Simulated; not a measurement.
Isomers of C₃H₅F, relaxed with PBE0-D4/def2-TZVP; electronic energies, one conformer each and not always the lowest. Functionals use def2-TZVPP; CBS adds triple-zeta CCSD(T) − MP2 to the MP2 limit of def2-TZVPP and def2-QZVPP.

(1) Order them by energy at frozen-core CCSD(T)/CBS, lowest first. (Best estimate.)
A. `C=CCF`
B. `C=C(C)F`
C. `FC1CC1`
D. `C/C=C\F`

(2) How do MP2/CBS(def2), ωB97M-V, PBE-D4, B3LYP-D4 place them (kJ/mol, against `C=C(C)F`)? (Estimate.)

## Answers

(1) B (0.0 kJ/mol), D (15.1 kJ/mol), A (27.3 kJ/mol), C (57.4 kJ/mol).

(2) The calculation gave: 
```
   isomer  MP2/CBS(def2)  ωB97M-V  PBE-D4  B3LYP-D4
  `C=CCF`           29.5     31.1    34.7      30.0
`C/C=C\F`           15.7     16.5    14.7      15.2
 `FC1CC1`           49.7     51.4    51.3      63.9
```

B3LYP here is the variant with VWN-RPA as its local correlation; programs differ in this.

Wall times of runs on species here: PBE0-D4/def2-TZVP vibrational analysis (3 runs), 53 to 89 s each. They ran on 2 to 4 threads of AMD EPYC 7R13 or Arm Neoverse V1 (where recorded). Some shared hosts; development build.
